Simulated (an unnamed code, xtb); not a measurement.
Loss of SiH4: CH7NSi → CH3N + SiH4

Species: CH7NSi `CN[SiH3]`, singlet; CH3N (methanimine) `C=N`, singlet; SiH4 (silane) `[SiH4]`, singlet. 

Shapes, held fixed at every level: PBE0-D4/def2-TZVP. Programs: unnamed code, xtb 6.7.1. The zero-point and thermal change to 298 K, harmonic and unscaled (PBE0-D4/def2-TZVP), is -17.0 kJ/mol.

```
                             level                   kind  ΔH(298 K) (kJ/mol)  less CCSD(T)/CBS estimate core time (sum over the molecules)
                          GFN2-xTB         semi-empirical              +180.5                      +32.6                                  –
                       HF/def2-SVP           Hartree–Fock              +131.1                      -16.8                              6.8 s
                 PBE-D4/def2-TZVPP                    GGA              +147.0                       -0.9                               13 s
              r2SCAN-D4/def2-TZVPP               meta-GGA              +154.5                       +6.6                               22 s
B3LYP/6-31G* (Cartesian functions)          global hybrid              +128.3                      -19.6                               14 s
                PBE0-D4/def2-TZVPP          global hybrid              +161.2                      +13.3                               14 s
             r2SCAN0-D4/def2-TZVPP          global hybrid              +165.4                      +17.5                               16 s
                CCSD(T)/def2-TZVPP  coupled cluster or CI              +140.0                       -7.9                            1.9 min
              CCSD(T)/CBS estimate  coupled cluster or CI              +147.9                        0.0                            4.1 min
```

The highest level, CCSD(T)/CBS estimate, gives ΔH(298 K) = +147.9 kJ/mol; the levels span +128.3 to +180.5. The column of differences is taken from that level and isn't an error. No measured value is set beside it here. The CBS estimate extrapolates MP2 from def2-TZVPP and def2-QZVPP and adds CCSD(T) − MP2 in the triple-zeta set, cores frozen. Core time is wall time times threads, on shared x86 and Arm servers, and rough.

Time and hardware: various AMD EPYC, Arm Neoverse and Intel Xeon processors (where recorded). PBE-D4/def2-TZVPP single point in the unnamed code (3 runs, 5 to 10 atoms), 0.6 to 4.6 s each on 2 threads; r2SCAN-D4/def2-TZVPP single point in the unnamed code (3 runs, 5 to 10 atoms), 1.2 to 7.5 s each on 2 threads; PBE0-D4/def2-TZVP vibrational analysis in the unnamed code (3 runs, 5 to 10 atoms), 9 s to 2.8 min each on 2 threads. Each time covers all that its run computed. Some hosts were shared, and the unnamed code was a development build.
